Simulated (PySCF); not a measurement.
**One shape, several levels: C2H2F2 (SMILES F/C=C\F)**

We compute a comparison of 6 runs (HF/STO-3G, M06-2X/6-311+G**, PBE0/6-311+G**, TPSS/6-311+G**, revPBE/6-311+G**, CCSD(T)/6-311+G**) of C2H2F2. 

The results are computed with PySCF 2.14.0.

1 further run of the same task is left out (set aside as unsound or not needed).

## (1) The structure to begin with

C2H2F2: 6 atoms, total charge 0, spin state singlet. SMILES: `F/C=C\F`. The coordinates come from a GFN2-xTB relaxation.

Bond lengths: F1–C2 1.335 Å, C2–C3 1.321 Å, C3–F4 1.335 Å, C2–H5 1.079 Å, C3–H6 1.078 Å. Angles: F1–C2–C3 123.7°, C2–C3–F4 123.7°, F1–C2–H5 113.2°, C3–C2–H5 123.0°, C2–C3–H6 123.2°, F4–C3–H6 113.1°.

## (2) The energy at HF/STO-3G (run 1)

Contents of run.py:

```python
from pyscf import gto

mol = gto.M(
    atom='''
F    0.192360  -0.836360  -1.520840
C    0.405210   0.027280  -0.525710
C   -0.327390   0.076410   0.572410
F   -1.362570  -0.733090   0.808990
H    1.239650   0.687180  -0.705780
H   -0.147270   0.778580   1.370930
''',
    basis='sto-3g',
    max_memory=1860,
    verbose=4,
)

myscf = mol.RHF()
myscf.conv_tol = 1e-10
myscf.kernel()
if not myscf.converged:
    myscf = myscf.newton().run(myscf.mo_coeff, myscf.mo_occ)

energy = myscf.e_tot
print('E = %.10f Eh' % energy)
```

On the command line:

```sh
$ OMP_NUM_THREADS=1 python run.py
```

What it wrote:

```text
PySCF version 2.14.0

[... 56 lines left out ...]
converged SCF energy = -271.983841248048
E = -271.9838412480 Eh
```

Wall time 1.2 s (1 thread of Arm Neoverse N1, shared host); peak memory 0.12 GiB.

## (3) The energy at M06-2X/6-311+G(d,p) (run 2)

Contents of input.py:

```python
from pyscf import gto, dft

system = gto.Mole()
system.atom = [
    ('F', (0.192360, -0.836360, -1.520840)),
    ('C', (0.405210, 0.027280, -0.525710)),
    ('C', (-0.327390, 0.076410, 0.572410)),
    ('F', (-1.362570, -0.733090, 0.808990)),
    ('H', (1.239650, 0.687180, -0.705780)),
    ('H', (-0.147270, 0.778580, 1.370930)),
]
system.max_memory = 1860
system.basis = '6-311+g**'
system.verbose = 3
system.build()

myscf = dft.RKS(system)
myscf.xc = 'm06-2x'
myscf.grids.level = 5
myscf.conv_tol = 1e-10
myscf.kernel()
if not myscf.converged:
    myscf = myscf.newton().run(myscf.mo_coeff, myscf.mo_occ)

etot = myscf.e_tot
print(f'total energy: {etot:.8f} hartree')
```

On the command line:

```sh
$ OMP_NUM_THREADS=1 python input.py
```

What it wrote:

```text
converged SCF energy = -277.036427149652
total energy: -277.03642715 hartree
```

It took 50 s on 1 thread of Arm Neoverse N1, shared host; peak memory 0.53 GiB.

Runs 3 to 5 aren't shown in full; the table further down has their settings and results.

## (4) The energy at CCSD(T)/6-311+G(d,p) (run 6)

Contents of run.py:

```python
from pyscf import gto, cc

mol = gto.M(
    atom=[
    ('F', (0.192360, -0.836360, -1.520840)),
    ('C', (0.405210, 0.027280, -0.525710)),
    ('C', (-0.327390, 0.076410, 0.572410)),
    ('F', (-1.362570, -0.733090, 0.808990)),
    ('H', (1.239650, 0.687180, -0.705780)),
    ('H', (-0.147270, 0.778580, 1.370930)),
],
    spin=0,
    verbose=4,
    basis='6-311+g**',
    max_memory=1860,
    charge=0,
)

calc0 = mol.RHF()
calc0.conv_tol = 1e-10
calc0.kernel()
if not calc0.converged:
    calc0 = calc0.newton().run(calc0.mo_coeff, calc0.mo_occ)

mycc = cc.CCSD(calc0, frozen=4)
mycc.kernel()
e_t = mycc.ccsd_t()
energy = mycc.e_tot + e_t
print('Final energy', energy)
```

On the command line:

```sh
$ OMP_NUM_THREADS=1 python run.py
```

What it wrote:

```text
PySCF version 2.14.0

[... 60 lines left out ...]
converged SCF energy = -275.80729405609
[... 12 lines left out ...]
Init t2, MP2 energy = -276.49235310166  E_corr(MP2) -0.685059045570326
[... 12 lines left out ...]
CCSD converged
[... 2 lines left out ...]
Final energy -276.53278006941946
```

Run time: 86 s. Hardware: 1 thread of Arm Neoverse N1, shared host; peak memory 0.7 GiB.

## (5) Overview of the runs

```
run              level  integration grid  frozen core orbitals  energy (Eh)  dipole moment (D) of the reference  HOMO energy (eV)  LUMO energy (eV)  wall time
  1          HF/STO-3G                 –                     –  -271.983841                                1.58             -7.89              8.47      1.2 s
  2   M06-2X/6-311+G**                 5                     –  -277.036427                                2.60             -9.11              0.29       50 s
  3     PBE0/6-311+G**                 5                     –  -276.853122                                2.49             -7.76              0.17       24 s
  4     TPSS/6-311+G**                 5                     –  -277.167308                                2.35             -6.44             -0.61       54 s
  5   revPBE/6-311+G**                 5                     –  -277.052981                                2.25             -6.34             -0.71       25 s
  6  CCSD(T)/6-311+G**                 –                     4  -276.532780                                2.90            -10.76              1.79       86 s
```

## (6) Results

| quantity | value |
| --- | --- |
| run 6: total energy | -276.53278 Eh |
| run 6: dipole moment (Hartree–Fock density) | 2.90 D |
| run 6: HOMO energy (Hartree–Fock orbitals) | -10.76 eV |
| run 6: LUMO energy (Hartree–Fock orbitals) | 1.79 eV |
| run 6: HOMO–LUMO gap (Hartree–Fock orbitals) | 12.55 eV |
| run 6: correlation energy (4 core orbitals frozen) | -725.5 mEh |
| run 6: (T) correction | -22.53 mEh |
| run 6: T1 diagnostic | 0.013 |

Over runs 1, 2, 3, 4, 5 the dipole moment (its size) runs from 1.58 D (HF/STO-3G) to 2.60 D (M06-2X/6-311+G**). The two ends differ in method and basis. Over runs 1, 2, 3, 4, 5 the HOMO–LUMO gap runs from 5.63 eV (revPBE/6-311+G**) to 16.36 eV (HF/STO-3G). Totals of different functionals can't be ranked against each other. In run 1 the basis is minimal, so the values are rough. All runs together took 4 min, the longest 86 s.
